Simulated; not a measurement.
# H2N2Si: relaxing the atoms, batch in weak fields and harmonic vibrations, part 2 of 2

Aim: for H2N2Si, 3 runs in a chain (relaxing the atoms, batch in weak fields and harmonic vibrations).

MP2 on Hartree-Fock, Gaussian basis cc-pV(T+d)Z.

## (3) Batch in weak fields

It takes final geometries of earlier steps.

Input file input.yaml:

```yaml
hamiltonian:
  xc: hf
correlation:
  method: mp2
batch:
  members: [f0p.yaml, f0m.yaml, f1p.yaml, f1m.yaml, f2p.yaml, f2m.yaml]
output:
  forces: true
scf:
  lower_state_search: "off"
# f0m.yaml, one of 6 members:
crystal:
  periodic: [false, false, false]
  atoms:
    - { symbol: Si, position_ang: [0.17366604, 0.2131651, -0.0067043] }
    - { symbol: "N", position_ang: [0.00850122, -0.05111377, 1.54861988] }
    - { symbol: "N", position_ang: [-0.03903411, 0.03324576, -1.56828944] }
    - { symbol: H, position_ang: [0.74457114, 0.026969, 2.23455456] }
    - { symbol: H, position_ang: [-0.07046129, 0.78343792, -2.2425507] }
basis:
  gaussian:
    orbitals: "cc-pV(T+d)Z.json"
    point_charges:
      - { charge: 2.500062, position_ang: [60.163449, 0.201141, -0.006874] }
      - { charge: -2.500062, position_ang: [-59.836551, 0.201141, -0.006874] }
```

Standard output, cut to the lines that bear on the results:

```text
Warning: RAYON_NUM_THREADS=4 ignored (pool sized by the plan → 4); use --threads N
[...]
Functional definition: HF
[...]
Member 3: Total energy: -10871.18073468 eV, -399.5085232484 hartree
Member 3: Atom 0 at     0.173666     0.213165    -0.006704 Å, force     0.000690    -0.011500     0.001964 eV/Å
Member 3: Atom 1 at     0.008501    -0.051114     1.548620 Å, force    -0.000604     0.010650     0.000823 eV/Å
Member 3: Atom 2 at    -0.039034     0.033246    -1.568289 Å, force    -0.000737     0.008559    -0.002923 eV/Å
Member 3: Atom 3 at     0.744571     0.026969     2.234555 Å, force     0.000514    -0.004624     0.000742 eV/Å
Member 3: Atom 4 at    -0.070461     0.783438    -2.242551 Å, force     0.000136    -0.003087    -0.000614 eV/Å
Member 3: Dipole moment:     0.287534     0.331652     0.004904 e Å
[...]
Member 5: Atom 4 at    -0.070461     0.783438    -2.242551 Å, force     0.000499     0.000131    -0.007371 eV/Å
Member 5: Dipole moment:     0.287604     0.338301    -0.007450 e Å
Member 5: Checks for a lower state left out: starts, cluster_reference, orbital_swaps, neighbouring_geometries, increment
Member 4: Total energy: -10871.18764056 eV, -399.5087770351 hartree
Member 4: Atom 0 at     0.173666     0.213165    -0.006704 Å, force     0.002127    -0.002215     0.020905 eV/Å
Member 4: Atom 1 at     0.008501    -0.051114     1.548620 Å, force    -0.000122     0.001790    -0.018189 eV/Å
Member 4: Atom 2 at    -0.039034     0.033246    -1.568289 Å, force    -0.001474    -0.000180    -0.017296 eV/Å
Member 4: Atom 3 at     0.744571     0.026969     2.234555 Å, force     0.000004     0.000482     0.007373 eV/Å
Member 4: Atom 4 at    -0.070461     0.783438    -2.242551 Å, force    -0.000545     0.000131     0.007206 eV/Å
Member 4: Dipole moment:     0.287749     0.338021     0.016980 e Å
Member 4: Checks for a lower state left out: starts, cluster_reference, orbital_swaps, neighbouring_geometries, increment
```

It took 5.7 s on 4 threads of Intel Xeon Platinum 8488C (Sapphire Rapids), shared host; peak memory 0.64 GiB.

## (4) Harmonic vibrations


Input file input.yaml:

```yaml
crystal:
  periodic: [false, false, false]
  atoms:
    - { symbol: Si, position_ang: [0.17366604, 0.2131651, -0.0067043] }
    - { symbol: "N", position_ang: [0.00850122, -0.05111377, 1.54861988] }
    - { symbol: "N", position_ang: [-0.03903411, 0.03324576, -1.56828944] }
    - { symbol: H, position_ang: [0.74457114, 0.026969, 2.23455456] }
    - { symbol: H, position_ang: [-0.07046129, 0.78343792, -2.2425507] }
basis:
  gaussian: { orbitals: "cc-pV(T+d)Z.json" }
hamiltonian:
  xc: hf
correlation:
  method: mp2
phonons: {}
```

The run is started by

```bash
$ dft run input.yaml --threads 4 --pin off --max-ram 8192MiB --backend cpu --events-out ev --progress --plain --runs-dir out
```

Standard output, cut to the lines that bear on the results:

```text
Warning: RAYON_NUM_THREADS=4 ignored (pool sized by the plan → 4); use --threads N
[...]
[... 1 set-up line as earlier in the session ...]
[...]
890 factors; integrals over basis functions are off by at most 3.7e-4 eV
[...]
mean field -10856.66520259 eV, -398.9750872832 hartree, gradient 1.7e-6 eV, S^2 0.000000; 0 other end points of the search recorded, 0 dependent functions left out
7 core orbitals not correlated: weight in the atoms' cores, before any rotation towards them, 1.000 or more for the frozen orbitals, at most 0.000 for the correlated occupied ones
reference -10856.66520259 eV, -398.9750872832 hartree; 8, 8 occupied and 112, 112 virtual orbitals, 890 factors
second order -14.52226684 eV of doubles, -0.00000000 eV of singles
[...]
890 factors; integrals over basis functions are off by at most 3.7e-4 eV
[...]
reference -10856.66618611 eV, -398.9751234269 hartree; 8, 8 occupied and 112, 112 virtual orbitals, 890 factors
second order -14.52127992 eV of doubles, -0.00000000 eV of singles
[...]
890 factors; integrals over basis functions are off by at most 3.7e-4 eV
mean field -10856.66419700 eV, -398.9750503286 hartree, gradient 1.6e-6 eV, S^2 0.000000; 0 other end points of the search recorded, 0 dependent functions left out
7 core orbitals not correlated: weight in the atoms' cores, before any rotation towards them, 1.000 or more for the frozen orbitals, at most 0.000 for the correlated occupied ones
reference -10856.66419700 eV, -398.9750503286 hartree; 8, 8 occupied and 112, 112 virtual orbitals, 890 factors
second order -14.52326857 eV of doubles, -0.00000000 eV of singles
[...]
890 factors; integrals over basis functions are off by at most 3.7e-4 eV
mean field -10856.66774972 eV, -398.9751808886 hartree, gradient 1.6e-6 eV, S^2 0.000000; 0 other end points of the search recorded, 0 dependent functions left out
```

## (5) The output, continued: mp2-vib

The log, continued, cut to the lines that bear on the results:

```text
7 core orbitals not correlated: weight in the atoms' cores, before any rotation towards them, 1.000 or more for the frozen orbitals, at most 0.000 for the correlated occupied ones
reference -10856.66774972 eV, -398.9751808886 hartree; 8, 8 occupied and 112, 112 virtual orbitals, 890 factors
second order -14.51964230 eV of doubles, -0.00000000 eV of singles
[...]
890 factors; integrals over basis functions are off by at most 3.7e-4 eV
mean field -10856.66248729 eV, -398.9749874977 hartree, gradient 1.6e-6 eV, S^2 0.000000; 0 other end points of the search recorded, 0 dependent functions left out
7 core orbitals not correlated: weight in the atoms' cores, before any rotation towards them, 1.000 or more for the frozen orbitals, at most 0.000 for the correlated occupied ones
reference -10856.66248729 eV, -398.9749874977 hartree; 8, 8 occupied and 112, 112 virtual orbitals, 890 factors
[...]
reference -10856.66415235 eV, -398.9750486875 hartree; 8, 8 occupied and 112, 112 virtual orbitals, 890 factors
second order -14.52324611 eV of doubles, -0.00000000 eV of singles
[...]
Total energy: -10871.18746943 eV, -399.5087707459 hartree
Atom 0 at     0.173666     0.213165    -0.006704 Å, force    -0.000113    -0.000192     0.000004 eV/Å
Atom 1 at     0.008501    -0.051114     1.548620 Å, force    -0.000084     0.000104    -0.000470 eV/Å
Atom 2 at    -0.039034     0.033246    -1.568289 Å, force     0.000098    -0.000025     0.000454 eV/Å
Atom 3 at     0.744571     0.026969     2.234555 Å, force     0.000119     0.000012     0.000063 eV/Å
Atom 4 at    -0.070461     0.783438    -2.242551 Å, force    -0.000021     0.000101    -0.000050 eV/Å
Dipole moment:     0.287679     0.338164     0.004765 e Å
Vibrations: 206.25 331.74 392.85 466.01 553.93 950.92 1331.01 3663.22 3663.27 cm⁻¹, zero-point energy 0.716578 eV
Checks for a lower state left out: cluster_reference
```

Run time: 46 s. Hardware: 4 threads of Intel Xeon Platinum 8488C (Sapphire Rapids), shared host; peak memory 0.29 GiB.

Harmonic frequencies from the force constants, with rigid motions projected out (i: imaginary):

```csv
mode,cm⁻¹,IR (km/mol)
1,206,31.9
2,332,31.4
3,393,21.5
4,466,183.6
5,554,42.5
6,951,7.4
7,1332,47.5
8,3664,10.8
9,3664,183.2
```

## (6) Results

The summary covers parts 1 to 2.

```
step  energy above the lowest (eV)  charge  2S+1 typed  ⟨S²⟩  dipole (D)  time
   2                         0.000       0           1  0.00        2.13  16 s
   4                         0.000       0           1  0.00        2.13  46 s
```

```
                     quantity             value
 mean polarisability (step 3)           6.04 Å³
harmonic frequencies (step 4)  206 to 3664 cm⁻¹
   zero-point energy (step 4)          0.717 eV
```

**Reading.** In step 4 all modes are real: a minimum.
